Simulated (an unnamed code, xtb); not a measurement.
Breaking the F1–F2 bond in F2 (multiplicity 1 held). Energies count from the point at 1.396 Å.


R- and RO- levels are restricted; in cc, def2 and unpolarised 6-31G sets they are followed outwards from rest. Unrestricted levels (U-) break spin symmetry where that is lower. Active spaces are followed from rest. Left out are points that failed, MP2 points that dive below the minimum, coupled-cluster points behind a jump of the amplitudes or a sharp parting from full CI or MRCI, small-basis points behind a change of solution, and semi-empirical points at long bonds. Curves can end on different states.

Correlated levels freeze the cores.

The values were computed with the unnamed code (Gaussian orbitals); xtb for the GFN methods. Each number belongs to the level named beside it. The GFN methods have no spin term and hold the electronic entropy of 300 K.

Energies in kcal/mol.

```
R (Å)  GFN2-xTB  U-CCSD/cc-pVDZ  R-CCSDT(Q)/cc-pVDZ  FIC-MRCISD on CASSCF(14,8)/cc-pVDZ  FIC-MRCISD+Q on CASSCF(14,8)/cc-pVDZ
-----  --------  --------------  ------------------  ----------------------------------  ------------------------------------
1.117      34.4            66.6                70.4                                69.6                                  69.8
1.257       6.1            13.6                16.1                                15.8                                  15.8
1.396       0.0             0.0                 0.0                                 0.0                                   0.0
1.536       2.7             3.6                -0.2                                -0.3                                  -0.1
1.676       8.8            11.6                 5.1                                 4.6                                   5.1
1.885      20.4            19.0                13.9                                12.9                                  13.7
2.095      31.5            20.7                20.0                                18.5                                  19.6
2.444      43.8            20.9                24.3                                22.6                                  23.8
2.793      48.6            20.7                25.6                                23.7                                  24.9
3.212  left out            20.9                26.2                                23.9                                  25.1
3.770      49.6            21.0                26.3                                24.0                                  25.2
4.469      49.6            21.1                26.3                                24.0                                  25.3
5.586      49.7            21.1                26.3                                24.0                                  25.3
```

Doubts at one or more of the structures used: a spin-contaminated determinant (U-CCSD/cc-pVDZ); T1 above 0.05 (U-CCSD/cc-pVDZ); the program's own flag: other amplitudes (U-CCSD/cc-pVDZ); a restricted determinant that unrestricted orbitals would lower (R-CCSDT(Q)/cc-pVDZ); other coupled-cluster roots lie near (R-CCSDT(Q)/cc-pVDZ).

The unnamed code is an electronic-structure program.
